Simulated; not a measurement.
in.yaml

```yaml
crystal:
  periodic: [false, false, false]
  atoms:
    - {symbol: W, position_ang: [0.000000, 0.000000, 0.000000]}
    - {symbol: B, position_ang: [0.000000, 0.000000, 2.058400]}
basis:
  gaussian: {orbitals: def2-SVP}
total_charge: 1
magnetization: {spin_polarized: true, initial_magnetization: 6}
correlation: {method: ccsd_t, electrons: outside_noble_gas}
```

```sh
$ dft run in.yaml --threads 1 --pin off --events-out ev --progress --plain --max-ram 4096MiB --backend cpu
```

The program prints:

```
463 factors; integrals over basis functions are off by at most 1.2e-3 eV
mean field evaluation 1: about -2465.3973 eV, gradient 1.5e1 eV
mean field evaluation 2: about -2465.5027 eV, gradient 1.4e1 eV
mean field evaluation 4: about -2466.9357 eV, gradient 2.4e0 eV
mean field evaluation 8: about -2467.1071 eV, gradient 2.9e-1 eV
mean field evaluation 16: about -2457.0620 eV, gradient 2.1e1 eV
mean field evaluation 32: about -2462.5765 eV, gradient 1.2e1 eV
mean field evaluation 64: about -2464.7238 eV, gradient 2.1e-1 eV
mean field -2467.11227367 eV, -90.6647037887 hartree, gradient 5.2e-6 eV, S^2 12.018989; 1 other end points of the search recorded, 0 dependent functions left out
determinant -2467.11227367 eV, -90.6647037887 hartree, with singles and doubles -2470.73103615 eV, -90.7976908568 hartree
determinant -2464.90890455 eV, -90.5837314670 hartree, with singles and doubles -2467.96283674 eV, -90.6959614048 hartree
5 core orbitals not correlated: weight in the atoms' cores, before any rotation towards them, 0.998 or more for the frozen orbitals, at most 0.001 for the correlated occupied ones
reference -2467.11227367 eV, -90.6647037887 hartree; 7, 1 occupied and 34, 40 virtual orbitals, 463 factors
second order -2.92022504 eV of doubles, -0.00000000 eV of singles
cycle   1  -3.61843117 eV  change    3.3e-4 eV  update   1.3e-3
cycle   2  -3.61845112 eV  change   -2.0e-5 eV  update   7.8e-4
cycle   3  -3.61840244 eV  change    4.9e-5 eV  update   3.7e-4
cycle   4  -3.61859482 eV  change   -1.9e-4 eV  update   1.5e-4
cycle   5  -3.61881373 eV  change   -2.2e-4 eV  update   4.6e-5
cycle   6  -3.61888271 eV  change   -6.9e-5 eV  update   2.0e-5
cycle   7  -3.61888056 eV  change    2.1e-6 eV  update   6.3e-6
perturbative correction -0.14400881 eV, -0.0052922261 hartree
Total energy: -2470.87516304 eV, -90.8029874225 hartree
```

The T1 diagnostic is 0.045.

Ran on 1 thread of AMD EPYC 7R13, shared host: 1.7 s wall, 0.2 GiB peak host memory.
